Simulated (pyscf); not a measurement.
## Four-centre exchange: H₂N–Ti(Cl)(Cl)–NH–SiH₂–OH + hydrogen (H₂) -> H₂N–SiH₂–OH + H₂N–TiH(Cl)–Cl

Gas phase, singlet surface, charge 0. Bonds broken: N1–Ti2, H6–H13. Bonds formed: N1–H6, Ti2–H13. Structures and frequencies: ωB97X-D3(BJ)/def2-SVP in PySCF.

Transition state (Å):

```xyz
15

N      0.2192     1.9599     0.9858
Ti     0.2749    -0.0565     0.2885
N     -0.1447    -0.9186     1.8451
Cl    -0.4325    -1.4154    -1.3330
Cl     2.5075    -0.2254     0.4863
H     -0.9648     1.3655     0.7038
H      0.4571     2.1078     1.9613
H     -1.0672    -1.2698     2.0924
H      0.5606    -1.1703     2.5345
O      0.5742     1.4402    -1.3704
Si     0.9379     2.7566    -0.3554
H      0.8640     1.2421    -2.2658
H     -1.5024     0.6142     0.3388
H      0.2452     3.9712    -0.8648
H      2.3958     3.0240    -0.2602
```

One imaginary mode, 1281i cm⁻¹; descent along it reached the two sides named, in the forms told below.

```tsv
bond	change	reactant side (Å)	saddle	product side
N1–Ti2	breaks	1.877	2.134	2.276
H6–H13	breaks	0.761	0.993	2.457
N1–H6	forms	3.5	1.355	1.018
Ti2–H13	forms	3.4	1.900	1.676
```

Electronic energies relative to the separated reactants (kJ/mol):

| level | barrier | reaction energy | reverse barrier |
|---|---|---|---|
| ωB97X-D3(BJ)/def2-TZVP | 121.6 | +116.9 | 4.7 |
| PBE/def2-TZVP | 112.3 | +88.6 | 23.7 |
| r²SCAN/def2-TZVP | 112.7 | +107.3 | 5.4 |
| B3LYP-D3(BJ)/def2-TZVP | 121.4 | +101.6 | 19.7 |
| PBE0-D3(BJ)/def2-TZVP | 108.8 | +98.7 | 10.1 |
| M06-2X/def2-TZVP | 123.5 | +108.3 | 15.2 |
| ωB97M-D3(BJ)/def2-TZVP | 121.2 | +87.2 | 34.0 |
| HF/def2-TZVP | 171.4 | +51.8 | 119.6 |

With ωB97M-D3(BJ)/def2-TZVP energies and thermal terms (ideal gas, 1 atm, RRHO with modes under 100 cm⁻¹ raised to 100, one conformer, R ln 2 for chiral ones without a mode under 150 cm⁻¹), in kJ/mol:

```tsv
T (K)	ΔH‡	ΔG‡	ΔH	ΔG
298	124.7	160.7	+95.7	+71.4
600	120.9	198.9	+90.8	+48.7
900	119.9	238.2	+87.0	+28.6
1200	120.5	277.6	+84.3	+9.5
```

On the reactant side the descent ends in an adduct with a O–Ti, Si–Ti contact (not fully relaxed), 4.8 kJ/mol under the separated species and 126.4 kJ/mol under the saddle at ωB97X-D3(BJ)/def2-TZVP. On the product side the descent ends in an adduct with a N–Ti, O–Ti, Si–Ti contact, 101.5 kJ/mol under the separated species and 106.1 kJ/mol under the saddle at ωB97X-D3(BJ)/def2-TZVP. What is counted as broken (N–Ti) persists as a longer contact in the product adduct; parting that adduct is a step of its own. At the saddle there is also a short H–Ti contact that neither side keeps. H₂N–Ti(Cl)(Cl)–NH–SiH₂–OH is closed into a ring by a dative O–Ti contact, which also holds Si close to Ti. This is the saddle that the search found; another between the same sides may lie lower.
